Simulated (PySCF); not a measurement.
Gas-phase reaction: CH2F2 + C4H6 (cyclic) ⇌ 2 CH2F + C3H4 (propyne)

Computed with PySCF and rigid-rotor harmonic-oscillator thermochemistry at 1 bar. † marks an energy on the PBE0/def2-TZVP geometry and frequencies; other levels use their own. CCSD(T) freezes the core. Open shells (unrestricted): CH2F (multiplicity 2); the rest are closed-shell singlets. B3LYP is the form with VWN-RPA correlation. CH2F: computed as isolated molecules; such fragments, hydroxides, amides, oligomers or adducts are transient or little studied in the gas. CCSD(T) isn't extrapolated to the basis-set limit; its ΔH°(298 K) is 416.5 kJ in def2-SVP and 410.7 kJ in def2-TZVPP. The harmonic model lacks anharmonicity and excited electronic states, which grow with temperature; levels with a mode under 35 cm⁻¹ are left out.

```json
[
 {"level": "B3LYP/def2-TZVP†", "ΔE electronic, kJ": "399", "ΔH°(298 K), kJ": "372", "ΔS°(298 K), J/K": "211", "ΔG°(1400 K), kJ": "63"},
 {"level": "BLYP/def2-TZVP†", "ΔE electronic, kJ": "380", "ΔH°(298 K), kJ": "353", "ΔS°(298 K), J/K": "211", "ΔG°(1400 K), kJ": "44"},
 {"level": "CCSD(T)/def2-SVP†", "ΔE electronic, kJ": "444", "ΔH°(298 K), kJ": "416", "ΔS°(298 K), J/K": "211", "ΔG°(1400 K), kJ": "107"},
 {"level": "PBE/def2-SVP", "ΔE electronic, kJ": "461", "ΔH°(298 K), kJ": "435", "ΔS°(298 K), J/K": "211", "ΔG°(1400 K), kJ": "127"},
 {"level": "ωB97X-V/def2-TZVP†", "ΔE electronic, kJ": "452", "ΔH°(298 K), kJ": "425", "ΔS°(298 K), J/K": "211", "ΔG°(1400 K), kJ": "116"}
]
```
ΔH° is lowest at BLYP/def2-TZVP† and highest at PBE/def2-SVP. No reference value is set beside these.
